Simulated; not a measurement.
Rock-salt SrTe

All values below come from PBE0+SOC (PAW).

Settings: plane-wave cutoff 460 eV, 6×6×6 k mesh, Fermi–Dirac smearing 0.01 eV, PAW data made under PBE.

Cell: measured lattice: a = b = c = 6.6400 Å, α = β = γ = 90.00°.

For rock-salt SrTe, the band gap is 2.75 eV (on the SCF k mesh) (indirect), the smallest direct gap on the k points sampled comes out as 3.64 eV and the direct gap at Γ is 4.07 eV.

Note: cell and atoms aren't relaxed at this level (pressure 0.9 GPa).

Computing time: about 5 core-minutes (a rough figure).
